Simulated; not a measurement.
## A barrier at the coupled-cluster level

Start structure (CH3FO3, closed shell), relaxed at PBE0-D4/def2-TZVP:

```csv
atom,x (Å),y (Å),z (Å)
H1,-0.1747,0.0891,-1.4339
O2,0.1739,-0.7125,-0.9893
C3,0.2075,-0.4692,0.2960
O4,0.6691,-1.5108,0.9617
O5,-0.1356,0.5717,0.8336
H6,-0.6165,1.5374,-0.3232
F7,-0.7937,1.7661,-1.2422
H8,0.6700,-1.2718,1.8972
```

The step: CH₂O₃ ([O][C]([OH])[OH]) + HF → CH₂O₃ ([O][C]([OH])[OH]) + HF; bonds formed: H1–F7, O5–H6; bonds broken: H1–O2, H6–F7. Basis: def2-TZVPP and def2-QZVPP; cores frozen in the correlated methods. Extrapolation: Hartree–Fock as exp(−7.88 √X), correlation as X^−2.97. Energies below are by CCSD(T) at an estimated basis limit (MP2 extrapolated from triple and quadruple zeta, plus CCSD(T) − MP2 in triple zeta).

(1) What are the electronic barrier and the energy of the step, from the start structure to the end structure? (To be estimated.)

The T1 diagnostic stays at or below 0.015.

Results:

(1) Computed: Barrier 44.5 kJ/mol; step energy 5.1 kJ/mol (uphill); reverse barrier, their difference, 39.4 kJ/mol. Barrier and step energy count from the start structure, the reverse barrier from the end structure.

The saddle point: One imaginary mode of 1084i cm⁻¹.
```
 pair  start (Å)  saddle (Å)  end (Å)
H1–F7       1.80        1.23     0.97
O5–H6       1.58        1.13     0.98
H1–O2       0.98        1.14     1.57
H6–F7       0.96        1.25     1.77
```

Zero-point energy (harmonic, PBE0-D4): ZPE is 140.2 kJ/mol at the start and 128.8 kJ/mol at the saddle, so the barrier goes from 44.5 to 33.2 kJ/mol.

Labels in which every atom is bracketed show which atoms are joined, not bond orders.

For scale, one of the runs: CCSD(T)/def2-TZVPP, 197 basis functions, launched by `dft run in.yaml --threads 4 --pin off --events-out ev --progress --plain --max-ram 9574MiB`. Hardware: 4 CPU threads of an Arm Neoverse V2, shared host. Wall time 50 s; peak host memory 2.7 GiB.
